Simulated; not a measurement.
C3H9NO, SMILES `CC(N)CO`. Total charge 0; spin multiplicity 1.

Z-matrix (Å, degrees):
```
C
C 1 1.516
H 1 1.092 2 110.6
H 1 1.092 2 110.5 3 -119.8
H 1 1.094 2 111.1 3 119.7
N 2 1.462 1 109.3 3 -179.7
C 2 1.526 1 111.8 3 62.4
H 2 1.101 1 108.7 3 -56.5
H 6 1.013 2 111.2 1 164.4
H 6 1.011 2 111.4 1 44.3
O 7 1.403 2 111.3 1 65.2
H 7 1.102 2 109.0 1 -172.3
H 7 1.093 2 110.2 1 -54.6
H 11 0.969 7 104.5 2 38.9
```

Q: What are the harmonic wavenumbers in cm⁻¹ at PBE0-D4/def2-TZVP (finite differences of forces, unscaled)? (An estimate is asked.)

A: Computed: 150, 220, 268, 292, 375, 412, 572, 656, 824, 851, 948, 977, 1015, 1058, 1114, 1174, 1212, 1276, 1347, 1367, 1388, 1425, 1441, 1483, 1491, 1505, 1650, 2966, 2984, 3051, 3088, 3123, 3142, 3531, 3617, 3729.

Q: Is this a minimum?

A: Yes, all 36 modes are real.

Q: Give the ideal-gas thermochemistry at 298.15 K and 1 bar (rigid rotor, harmonic oscillator; point group C1, symmetry number 1).

A: Zero-point energy 333.3 kJ/mol; H(298) − E = 352.2 kJ/mol; entropy 318.5 J/(mol·K), of which translation 162.7, rotation 107.3, vibration 48.5; G(298) − E = 257.2 kJ/mol.

Q: And at 400, 500, 600, 800 and 1000 K?

A: 
```tsv
T (K)	H − E (kJ/mol)	S (J/mol/K)	G − E (kJ/mol)
400	364.1	352.6	223.0
500	378.4	384.5	186.2
600	395.1	414.9	146.2
800	434.1	470.7	57.5
1000	478.8	520.5	-41.7
```

Q: Rotational constants (cm⁻¹)?

A: 0.2185, 0.1404, 0.1131.

Wall times of runs on this molecule (14 atoms): PBE0-D4/def2-TZVP relaxation, 33 s; PBE0-D4/def2-TZVP vibrational analysis, 3.3 min. They ran on 4 threads of Arm Neoverse V2. The hosts were shared, and the program was a development build.
